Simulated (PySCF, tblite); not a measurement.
# SiPH5: changes of charge

What do calculations give for the changes of charge of SiPH5 (`[SiH3]P`)?

Programs: tblite 0.8.0 and PySCF 2.14.0, with routines of our own; each step states its level. All values are computed. Atoms count from 0.

### Step 1. The starting structure

7 atoms, charge 0, multiplicity 1; geometry from: start built from the parent or by distance geometry.

### Step 2. Geometry optimisation with GFN2-xTB

Job settings and geometry (Å):

```
{"job": {"kind": "relax", "xc": "GFN2-xTB", "basis": "xTB"}, "charge": 0, "multiplicity": 1}
Si    -0.878400     0.125200    -0.023000
P      1.246100    -0.138800    -0.286500
H     -1.525400    -0.751600    -1.014300
H     -1.291600     1.539800    -0.272300
H     -1.354600    -0.343500     1.316600
H      1.758500    -1.418500     0.143800
H      2.052100     0.997200     0.081600
```

Command:

```sh
$ OMP_NUM_THREADS=1 python redox_run.py task.json out
```

One launch serves the whole session: the jobs run in the order shown.

Standard output:

```text
step      E/eV     max force
  0    -183.81966    2.127
  1    -183.96821    1.692
  2    -184.28593    1.907
  3    -184.45862    1.972
  4    -184.55632    1.504
  5    -184.60147    0.830
  6    -184.62641    0.472
  7    -184.63279    0.429
  8    -184.65237    0.394
  9    -184.65883    0.373
 10    -184.67472    0.320
 11    -184.68334    0.348
 12    -184.69279    0.316
 13    -184.69747    0.153
 14    -184.69977    0.118
 15    -184.70109    0.108
 16    -184.70267    0.139
 17    -184.70457    0.136
 18    -184.70612    0.102
 19    -184.70689    0.068
 20    -184.70722    0.049
 21    -184.70745    0.057
 22    -184.70773    0.075
 23    -184.70807    0.077
 24    -184.70841    0.053
 25    -184.70859    0.036
 26    -184.70865    0.018
 27    -184.70868    0.020
 28    -184.70874    0.028
 29    -184.70883    0.039
 30    -184.70896    0.049
 31    -184.70907    0.040
 32    -184.70914    0.027
 33    -184.70920    0.042
 34    -184.70933    0.063
 35    -184.70961    0.091
 36    -184.71018    0.120
 37    -184.71099    0.143
 38    -184.71206    0.112
 39    -184.71295    0.035
 40    -184.71317    0.052
 41    -184.71335    0.049
 42    -184.71350    0.034
 43    -184.71368    0.027
 44    -184.71376    0.026
 45    -184.71386    0.021
 46    -184.71392    0.023
 47    -184.71395    0.010
 48    -184.71396    0.005
```

The steps of the relaxation: (not every step is listed)

```tsv
step	energy from step 0 (eV)	largest force (eV/Å)
0	0.0000	2.1272
1	-0.1486	1.6924
2	-0.4663	1.9065
3	-0.6390	1.9722
4	-0.7367	1.5036
5	-0.7818	0.8305
6	-0.8067	0.4720
7	-0.8131	0.4286
8	-0.8327	0.3936
11	-0.8637	0.3481
14	-0.8801	0.1179
17	-0.8849	0.1365
20	-0.8876	0.0489
23	-0.8884	0.0766
26	-0.8890	0.0177
29	-0.8892	0.0389
32	-0.8895	0.0269
35	-0.8899	0.0913
38	-0.8924	0.1122
41	-0.8937	0.0493
43	-0.8940	0.0267
44	-0.8941	0.0257
45	-0.8942	0.0215
46	-0.8943	0.0226
47	-0.8943	0.0102
48	-0.8943	0.0054
```

Close pairs (by a distance rule), those that changed most:

```tsv
bond	before (Å)	after (Å)	change (Å)
Si0–P1	2.157	2.236	+0.079
P1–H5	1.444	1.383	-0.061
P1–H6	1.441	1.383	-0.058
Si0–H3	1.495	1.462	-0.033
Si0–H4	1.497	1.465	-0.032
Si0–H2	1.473	1.462	-0.011
```

The final coordinates are the input of the step that follows.

### Step 3. Infrared spectrum with GFN2-xTB

Job settings and geometry (Å):

```
{"job": {"kind": "ir", "xc": "GFN2-xTB", "basis": "xTB"}, "charge": 0, "multiplicity": 1}
Si    -0.824564     0.111908    -0.067439
P      1.344270    -0.024700    -0.591956
H     -1.526149    -0.855707    -0.909334
H     -1.248648     1.476902    -0.374121
H     -1.096087    -0.177297     1.343041
H      1.566523    -1.227998     0.052373
H      1.791322     0.706700     0.493282
```

Standard output:

```text
mode    cm-1     km/mol
  1     120.8      4.95
  2     455.9     42.09
  3     465.5     35.24
  4     493.9     16.61
  5     690.0     40.56
  6     708.6     15.43
  7     754.8    487.77
  8     768.4    221.07
  9     789.4    135.74
 10    1145.7     12.29
 11    2241.5    232.34
 12    2266.5     47.20
 13    2276.6    289.03
 14    2308.3    178.15
 15    2391.5    170.83
ZPE 106.929  H(298)-E 121.948  G(298)-E 37.499 kJ/mol  S 283.25 J/(mol K)
```

Which atoms move in the most intense modes:

```tsv
cm⁻¹	km/mol	atoms
755	487.8	H2 38 %, H3 38 %, H4 12 %
768	221.1	H2 40 %, H3 37 %, H4 15 %
789	135.7	H4 57 %, H3 22 %, H2 18 %
2242	232.3	H4 97 %
2266	47.2	H2 48 %, H3 40 %
2277	289.0	H3 51 %, H2 44 %
2308	178.2	H6 44 %, H5 43 %
2392	170.8	H5 48 %, H6 48 %
```

### Step 4. Relaxing the molecule at PBE0-D3(BJ)/ma-def2-SVP

The job, as its differences from that of step 3:

```diff
@@ -1,2 +1,2 @@
-{"job": {"kind": "ir", "xc": "GFN2-xTB", "basis": "xTB"}, "charge": 0, "multiplicity": 1}
+{"job": {"xc": "PBE0", "basis": "ma-def2-SVP", "d3": "d3bj", "grid": 1, "kind": "geom"}, "charge": 0, "multiplicity": 1}
 Si    -0.824564     0.111908    -0.067439
```

Standard output:

```text
step   0  E = -633.38554740  max force = 0.025280
step   1  E = -633.38857825  max force = 0.005348
step   2  E = -633.38869682  max force = 0.000598
step   3  E = -633.38869848  max force = 0.000076
optimisation converged
```

It took 2.9 s on 1 thread of Intel Xeon 6975P-C, shared host.

The steps of the relaxation:

```tsv
step	energy from step 0 (eV)	largest force component (eV/Å)
0	0.0000	1.3000
1	-0.0825	0.2750
2	-0.0857	0.0308
3	-0.0857	0.0039
```

Distances of close pairs at the start and the end, largest changes first:

```tsv
bond	before (Å)	after (Å)	change (Å)
P1–H5	1.383	1.429	+0.046
P1–H6	1.383	1.429	+0.046
Si0–P1	2.236	2.267	+0.031
Si0–H3	1.462	1.493	+0.031
Si0–H2	1.462	1.493	+0.031
Si0–H4	1.465	1.494	+0.029
```

The final coordinates are the input of the step that follows.

```tsv
at the end point	value
point group (found at 0.08 Å tolerance)	Cs
rotational constants (GHz, main isotopes)	50.923, 5.505, 5.479
dipole moment (D)	0.96
```

### Step 5. Harmonic vibrations (SiPH5): PBE0-D3(BJ)/ma-def2-SVP

Job settings and geometry (Å):

```
{"job": {"xc": "PBE0", "basis": "ma-def2-SVP", "d3": "d3bj", "grid": 2, "kind": "hessian"}, "charge": 0, "multiplicity": 1}
Si    -0.818740     0.108483    -0.063243
P      1.376204    -0.018778    -0.615746
H     -1.563666    -0.865908    -0.914846
H     -1.289396     1.490317    -0.377208
H     -1.095678    -0.187861     1.374975
H      1.584426    -1.270416     0.041024
H      1.817419     0.753376     0.502446
```

Standard output:

```text
coarse grid: 6352 points
cycle   1  E = -633.3124367383  dE = -2.292e-01  |g| = 1.047e-01  |ddm| = 2.196e+00
cycle   2  E = -633.3144146119  dE = -1.978e-03  |g| = 7.456e-02  |ddm| = 2.823e-01
cycle   3  E = -633.3163792715  dE = -1.965e-03  |g| = 1.455e-02  |ddm| = 1.394e-01
cycle   4  E = -633.3164632594  dE = -8.399e-05  |g| = 1.949e-03  |ddm| = 2.737e-02
cycle   5  E = -633.3164650963  dE = -1.837e-06  |g| = 5.383e-04  |ddm| = 4.719e-03
final grid: 50712 points
cycle   6  E = -633.3886799978  dE = -4.590e-06  |g| = 1.674e-03  |ddm| = 1.870e-02
cycle   7  E = -633.3886801373  dE = -1.395e-07  |g| = 1.550e-03  |ddm| = 5.068e-03
cycle   8  E = -633.3886809946  dE = -8.573e-07  |g| = 6.400e-05  |ddm| = 2.531e-03
cycle   9  E = -633.3886809964  dE = -1.763e-09  |g| = 2.401e-05  |ddm| = 1.548e-04
cycle  10  E = -633.3886809966  dE = -2.314e-10  |g| = 7.037e-06  |ddm| = 4.760e-05
cycle  11  E = -633.3886809967  dE = -2.433e-11  |g| = 4.136e-07  |ddm| = 1.090e-05
converged SCF energy = -633.3886809967

mode    cm-1
  1     172.3
  2     454.1
  3     464.2
  4     479.7
  5     721.1
  6     781.8
  7     893.1
  8     931.6
  9     943.1
 10    1091.3
 11    2225.6
 12    2239.0
 13    2243.9
 14    2404.0
 15    2420.0
ZPE 110.443  H(298)-E 124.878  G(298)-E 41.441 kJ/mol  S 279.85 J/(mol K)
```

Run time: 20 s. Hardware: 1 thread of Intel Xeon 6975P-C, shared host; peak memory 0.95 GiB.

Zero-point energy 110.44 kJ/mol (xTB gave 106.93).

### Step 6. Single point (SiPH₅): PBE0-D3(BJ)/ma-def2-TZVP

Geometry: PBE0-D3(BJ)/ma-def2-SVP.

The job, as its differences from that of step 5:

```diff
@@ -1,2 +1,2 @@
-{"job": {"xc": "PBE0", "basis": "ma-def2-SVP", "d3": "d3bj", "grid": 2, "kind": "hessian"}, "charge": 0, "multiplicity": 1}
+{"job": {"kind": "sp", "xc": "PBE0", "basis": "ma-def2-TZVP", "d3": "d3bj", "grid": 2}, "charge": 0, "multiplicity": 1}
 Si    -0.818740     0.108483    -0.063243
```

Standard output:

```text
coarse grid: 6352 points
cycle   1  E = -633.6041619606  dE = -2.339e-01  |g| = 1.424e-01  |ddm| = 1.718e+00
cycle   2  E = -633.6066325533  dE = -2.471e-03  |g| = 8.281e-02  |ddm| = 2.106e-01
cycle   3  E = -633.6083303180  dE = -1.698e-03  |g| = 2.952e-02  |ddm| = 1.122e-01
cycle   4  E = -633.6085584654  dE = -2.281e-04  |g| = 2.789e-03  |ddm| = 2.876e-02
cycle   5  E = -633.6085605834  dE = -2.118e-06  |g| = 9.368e-04  |ddm| = 4.164e-03
final grid: 50712 points
cycle   6  E = -633.6080642993  dE = -8.029e-06  |g| = 3.061e-03  |ddm| = 1.276e-02
cycle   7  E = -633.6080645636  dE = -2.643e-07  |g| = 2.551e-03  |ddm| = 4.936e-03
cycle   8  E = -633.6080660640  dE = -1.500e-06  |g| = 1.826e-04  |ddm| = 2.551e-03
cycle   9  E = -633.6080660764  dE = -1.234e-08  |g| = 3.404e-05  |ddm| = 1.976e-04
cycle  10  E = -633.6080660767  dE = -3.462e-10  |g| = 1.317e-05  |ddm| = 4.151e-05
converged SCF energy = -633.6080660767
```

Run time: 1 s. Hardware: 1 thread of Intel Xeon 6975P-C, shared host.

### Step 7. Single point (SiPH5+ (doublet)): PBE0-D3(BJ)/ma-def2-TZVP

Geometry: PBE0-D3(BJ)/ma-def2-SVP, that of another charge or spin state.

The job, as its differences from that of step 6:

```diff
@@ -1,2 +1,2 @@
-{"job": {"kind": "sp", "xc": "PBE0", "basis": "ma-def2-TZVP", "d3": "d3bj", "grid": 2}, "charge": 0, "multiplicity": 1}
+{"job": {"kind": "sp", "xc": "PBE0", "basis": "ma-def2-TZVP", "d3": "d3bj", "grid": 2}, "charge": 1, "multiplicity": 2}
 Si    -0.818740     0.108483    -0.063243
```

Standard output:

```text
final grid: 50712 points
cycle   1  E = -633.2147559526  dE = -5.604e-03  |g| = 2.185e-01  |ddm| = 5.240e-01
cycle   2  E = -633.2127889500  dE =  1.967e-03  |g| = 2.318e-01  |ddm| = 4.784e-01
cycle   3  E = -633.2489432034  dE = -3.615e-02  |g| = 1.727e-02  |ddm| = 2.394e-01
cycle   4  E = -633.2491857622  dE = -2.426e-04  |g| = 8.040e-03  |ddm| = 2.429e-02
cycle   5  E = -633.2492618717  dE = -7.611e-05  |g| = 2.325e-03  |ddm| = 1.218e-02
cycle   6  E = -633.2492770900  dE = -1.522e-05  |g| = 1.055e-03  |ddm| = 5.840e-03
cycle   7  E = -633.2492817682  dE = -4.678e-06  |g| = 5.981e-04  |ddm| = 3.745e-03
cycle   8  E = -633.2492832476  dE = -1.479e-06  |g| = 2.254e-04  |ddm| = 2.565e-03
cycle   9  E = -633.2492834513  dE = -2.037e-07  |g| = 7.736e-05  |ddm| = 1.038e-03
cycle  10  E = -633.2492834679  dE = -1.654e-08  |g| = 3.658e-05  |ddm| = 2.315e-04
cycle  11  E = -633.2492834732  dE = -5.346e-09  |g| = 1.202e-05  |ddm| = 1.599e-04
converged SCF energy = -633.2492834732
```

Wall time 2.2 s (1 thread of Intel Xeon 6975P-C, shared host).

### Step 8. Relaxing the molecule with GFN2-xTB

This step treats SiPH₅+ (doublet), labelled `[SiH3][PH2+]` (the label fixes atoms and charge, not where charge and spin sit).

Job settings and geometry (Å):

```
{"job": {"kind": "relax", "xc": "GFN2-xTB", "basis": "xTB"}, "charge": 1, "multiplicity": 2}
Si    -0.802500     0.102400    -0.068500
P      1.365500    -0.010100    -0.638800
H     -1.546200    -0.873500    -0.911700
H     -1.291900     1.504900    -0.397800
H     -1.098900    -0.191700     1.386300
H      1.573400    -1.272100     0.032200
H      1.817800     0.759200     0.491400
```

Standard output:

```text
step      E/eV     max force
  0    -171.12307    2.900
  1    -171.28529    2.010
  2    -171.42998    0.676
  3    -171.46217    0.681
  4    -171.56241    0.579
  5    -171.57572    0.553
  6    -171.59726    0.438
  7    -171.61505    0.426
  8    -171.62716    0.447
  9    -171.63793    0.321
 10    -171.65011    0.241
 11    -171.65489    0.213
 12    -171.66019    0.277
 13    -171.66742    0.263
 14    -171.67411    0.210
 15    -171.67764    0.144
 16    -171.67902    0.120
 17    -171.68019    0.087
 18    -171.68166    0.133
 19    -171.68348    0.134
 20    -171.68498    0.091
 21    -171.68584    0.071
 22    -171.68631    0.057
 23    -171.68666    0.052
 24    -171.68713    0.076
 25    -171.68794    0.107
 26    -171.68925    0.130
 27    -171.69094    0.128
 28    -171.69246    0.089
 29    -171.69319    0.039
 30    -171.69328    0.015
 31    -171.69329    0.014
 32    -171.69331    0.014
 33    -171.69335    0.017
 34    -171.69338    0.016
 35    -171.69340    0.007
```

Along the way: (not every step is listed)

```tsv
step	energy from step 0 (eV)	largest force (eV/Å)
0	0.0000	2.9005
1	-0.1622	2.0103
2	-0.3069	0.6764
3	-0.3391	0.6806
4	-0.4393	0.5790
5	-0.4526	0.5535
6	-0.4742	0.4375
7	-0.4920	0.4263
8	-0.5041	0.4465
10	-0.5270	0.2406
12	-0.5371	0.2768
14	-0.5510	0.2098
16	-0.5559	0.1203
18	-0.5586	0.1327
20	-0.5619	0.0910
22	-0.5632	0.0573
24	-0.5641	0.0764
26	-0.5662	0.1305
28	-0.5694	0.0888
30	-0.5702	0.0152
31	-0.5702	0.0136
32	-0.5702	0.0143
33	-0.5703	0.0166
34	-0.5703	0.0156
35	-0.5703	0.0071
```

Close pairs (by a distance rule), those that changed most:

```tsv
bond	before (Å)	after (Å)	change (Å)
Si0–P1	2.245	2.373	+0.128
Si0–H3	1.521	1.459	-0.063
P1–H5	1.444	1.387	-0.057
P1–H6	1.440	1.387	-0.053
Si0–H4	1.514	1.464	-0.050
Si0–H2	1.489	1.459	-0.030
```

The next job starts from the end point, and lists it.

### Step 9. Infrared spectrum with GFN2-xTB

Job settings and geometry (Å):

```
{"job": {"kind": "ir", "xc": "GFN2-xTB", "basis": "xTB"}, "charge": 1, "multiplicity": 2}
Si    -1.120742     0.137720    -0.040533
P      1.228489    -0.073760    -0.297758
H     -1.564647    -0.893064    -0.972590
H     -1.287830     1.533048    -0.432348
H     -1.248604    -0.165083     1.385918
H      1.887289    -1.279642    -0.106821
H      2.123282     0.759803     0.357378
```

Standard output:

```text
mode    cm-1     km/mol
  1      54.5      6.99
  2     210.8      0.01
  3     237.1     41.80
  4     294.2     34.93
  5     441.0     54.03
  6     466.6     21.22
  7     701.8    142.68
  8     702.8    145.17
  9     713.9    311.91
 10    1007.0     21.20
 11    2274.8     71.16
 12    2321.3     67.79
 13    2334.5    150.23
 14    2336.3      3.41
 15    2397.7     11.79
ZPE 98.657  H(298)-E 116.950  G(298)-E 24.409 kJ/mol  S 310.38 J/(mol K)
```

Which atoms move in the most intense modes:

```tsv
cm⁻¹	km/mol	atoms
237	41.8	H5 41 %, H6 40 %
441	54.0	H4 55 %, H2 14 %, H3 14 %
702	142.7	H4 60 %, H2 24 %, H3 11 %
703	145.2	H3 53 %, H2 41 %
714	311.9	H4 32 %, H3 31 %, H2 31 %
2275	71.2	H4 94 %
2321	67.8	H3 47 %, H2 46 %
2334	150.2	H2 48 %, H3 47 %
```

### Step 10. Geometry optimisation at PBE0-D3(BJ)/ma-def2-SVP

This step treats SiPH5+ (doublet), labelled `[SiH3][PH2+]` (the label fixes atoms and charge, not where charge and spin sit).

The job, as its differences from that of step 9:

```diff
@@ -1,2 +1,2 @@
-{"job": {"kind": "ir", "xc": "GFN2-xTB", "basis": "xTB"}, "charge": 1, "multiplicity": 2}
+{"job": {"xc": "PBE0", "basis": "ma-def2-SVP", "d3": "d3bj", "grid": 1, "kind": "geom"}, "charge": 1, "multiplicity": 2}
 Si    -1.120742     0.137720    -0.040533
```

Standard output:

```text
step   0  E = -633.05728187  max force = 0.015768
step   1  E = -633.06020276  max force = 0.008083
step   2  E = -633.06031416  max force = 0.002721
step   3  E = -633.06007477  max force = 0.004980
step   4  E = -633.06045899  max force = 0.000777
step   5  E = -633.06046655  max force = 0.000881
step   6  E = -633.06048092  max force = 0.000255
optimisation converged
```

Run time: 6.9 s. Hardware: 1 thread of Intel Xeon 6975P-C, shared host.

The steps of the relaxation: (the energy doesn't fall at every step)

```tsv
step	energy from step 0 (eV)	largest force component (eV/Å)
0	0.0000	0.8108
1	-0.0795	0.4156
2	-0.0825	0.1399
3	-0.0760	0.2561
4	-0.0865	0.0400
5	-0.0867	0.0453
6	-0.0871	0.0131
```

Distances of close pairs at the start and the end, largest changes first:

```tsv
bond	before (Å)	after (Å)	change (Å)
Si0–P1	2.373	2.317	-0.055
P1–H6	1.387	1.415	+0.027
P1–H5	1.387	1.414	+0.027
Si0–H4	1.464	1.487	+0.023
Si0–H2	1.459	1.481	+0.022
Si0–H3	1.459	1.481	+0.022
```

The end geometry stands in the next job.

```tsv
at the end point	value
point group (found at 0.08 Å tolerance)	Cs
rotational constants (GHz, main isotopes)	54.121, 5.262, 5.138
⟨S²⟩	0.755
```

### Step 11. Harmonic vibrations (SiPH₅+ (doublet), [SiH3][PH2+]): PBE0-D3(BJ)/ma-def2-SVP

Job settings and geometry (Å):

```
{"job": {"xc": "PBE0", "basis": "ma-def2-SVP", "d3": "d3bj", "grid": 2, "kind": "hessian"}, "charge": 1, "multiplicity": 2}
Si    -1.065743     0.154032    -0.025516
P      1.223532    -0.110981    -0.268539
H     -1.584216    -0.865628    -0.966524
H     -1.242326     1.572248    -0.414564
H     -1.242958    -0.147108     1.419528
H      1.811163    -1.393681    -0.168360
H      2.122325     0.811633     0.316106
```

Standard output:

```text
coarse grid: 6352 points
cycle   1  E = -632.9646304455  dE =  1.013e-01  |g| = 1.601e-01  |ddm| = 1.575e+00
cycle   2  E = -632.9795374084  dE = -1.491e-02  |g| = 1.078e-01  |ddm| = 4.388e-01
cycle   3  E = -632.9880836731  dE = -8.546e-03  |g| = 1.462e-02  |ddm| = 1.844e-01
cycle   4  E = -632.9882736682  dE = -1.900e-04  |g| = 4.176e-03  |ddm| = 2.881e-02
cycle   5  E = -632.9882951426  dE = -2.147e-05  |g| = 1.280e-03  |ddm| = 9.399e-03
cycle   6  E = -632.9882972266  dE = -2.084e-06  |g| = 4.653e-04  |ddm| = 3.076e-03
final grid: 50712 points
cycle   7  E = -633.0604635101  dE = -5.267e-06  |g| = 1.185e-03  |ddm| = 1.142e-02
cycle   8  E = -633.0604639957  dE = -4.856e-07  |g| = 8.970e-04  |ddm| = 3.151e-03
cycle   9  E = -633.0604645528  dE = -5.572e-07  |g| = 7.160e-05  |ddm| = 1.415e-03
cycle  10  E = -633.0604645619  dE = -9.079e-09  |g| = 3.513e-05  |ddm| = 1.883e-04
cycle  11  E = -633.0604645639  dE = -2.054e-09  |g| = 7.416e-06  |ddm| = 1.008e-04
cycle  12  E = -633.0604645640  dE = -8.436e-11  |g| = 2.870e-06  |ddm| = 2.238e-05
converged SCF energy = -633.0604645640

mode    cm-1
  1     112.0
  2     314.4
  3     383.1
  4     390.0
  5     560.6
  6     648.2
  7     824.8
  8     895.7
  9     897.5
 10    1053.4
 11    2259.8
 12    2305.9
 13    2324.9
 14    2488.9
 15    2529.2
ZPE 107.594  H(298)-E 123.521  G(298)-E 35.494 kJ/mol  S 295.25 J/(mol K)
```

Wall time 41 s (1 thread of Intel Xeon 6975P-C, shared host); peak memory 0.99 GiB.

Zero-point energy 107.59 kJ/mol (xTB gave 98.66).

### Step 12. Single point (SiPH₅): PBE0-D3(BJ)/ma-def2-TZVP

Geometry: PBE0-D3(BJ)/ma-def2-SVP, that of another charge or spin state.

The job, as its differences from that of step 11:

```diff
@@ -1,2 +1,2 @@
-{"job": {"xc": "PBE0", "basis": "ma-def2-SVP", "d3": "d3bj", "grid": 2, "kind": "hessian"}, "charge": 1, "multiplicity": 2}
+{"job": {"kind": "sp", "xc": "PBE0", "basis": "ma-def2-TZVP", "d3": "d3bj", "grid": 2}, "charge": 0, "multiplicity": 1}
 Si    -1.065743     0.154032    -0.025516
```

Standard output:

```text
coarse grid: 6352 points
cycle   1  E = -633.5609024834  dE = -2.080e-01  |g| = 1.916e-01  |ddm| = 1.753e+00
cycle   2  E = -633.5635839656  dE = -2.681e-03  |g| = 1.659e-01  |ddm| = 3.825e-01
cycle   3  E = -633.5724330355  dE = -8.849e-03  |g| = 2.729e-02  |ddm| = 1.962e-01
cycle   4  E = -633.5725541885  dE = -1.212e-04  |g| = 3.057e-03  |ddm| = 2.261e-02
cycle   5  E = -633.5725563100  dE = -2.122e-06  |g| = 1.540e-03  |ddm| = 5.248e-03
final grid: 50712 points
cycle   6  E = -633.5717187205  dE = -7.224e-06  |g| = 3.287e-03  |ddm| = 1.189e-02
cycle   7  E = -633.5717189707  dE = -2.502e-07  |g| = 2.862e-03  |ddm| = 5.283e-03
cycle   8  E = -633.5717210172  dE = -2.047e-06  |g| = 1.525e-04  |ddm| = 2.866e-03
cycle   9  E = -633.5717210252  dE = -7.981e-09  |g| = 3.141e-05  |ddm| = 1.879e-04
converged SCF energy = -633.5717210252
```

Wall time 0.98 s (1 thread of Intel Xeon 6975P-C, shared host).

### Step 13. Single point (SiPH₅+ (doublet), [SiH3][PH2+]): PBE0-D3(BJ)/ma-def2-TZVP

Geometry: PBE0-D3(BJ)/ma-def2-SVP.

The job, as its differences from that of step 12:

```diff
@@ -1,2 +1,2 @@
-{"job": {"kind": "sp", "xc": "PBE0", "basis": "ma-def2-TZVP", "d3": "d3bj", "grid": 2}, "charge": 0, "multiplicity": 1}
+{"job": {"kind": "sp", "xc": "PBE0", "basis": "ma-def2-TZVP", "d3": "d3bj", "grid": 2}, "charge": 1, "multiplicity": 2}
 Si    -1.065743     0.154032    -0.025516
```

Standard output:

```text
final grid: 50712 points
cycle   1  E = -633.2540237661  dE = -1.720e-02  |g| = 2.005e-01  |ddm| = 5.036e-01
cycle   2  E = -633.2610193918  dE = -6.996e-03  |g| = 1.815e-01  |ddm| = 3.952e-01
cycle   3  E = -633.2801500336  dE = -1.913e-02  |g| = 8.045e-03  |ddm| = 1.771e-01
cycle   4  E = -633.2802084558  dE = -5.842e-05  |g| = 2.763e-03  |ddm| = 1.204e-02
cycle   5  E = -633.2802157238  dE = -7.268e-06  |g| = 7.966e-04  |ddm| = 3.757e-03
cycle   6  E = -633.2802165381  dE = -8.143e-07  |g| = 2.936e-04  |ddm| = 1.342e-03
cycle   7  E = -633.2802166508  dE = -1.126e-07  |g| = 1.055e-04  |ddm| = 5.152e-04
cycle   8  E = -633.2802166644  dE = -1.366e-08  |g| = 2.891e-05  |ddm| = 1.794e-04
cycle   9  E = -633.2802166657  dE = -1.269e-09  |g| = 7.745e-06  |ddm| = 6.666e-05
converged SCF energy = -633.2802166657
```

Wall time 2 s (1 thread of Intel Xeon 6975P-C, shared host).

[end of part 1 of 4]
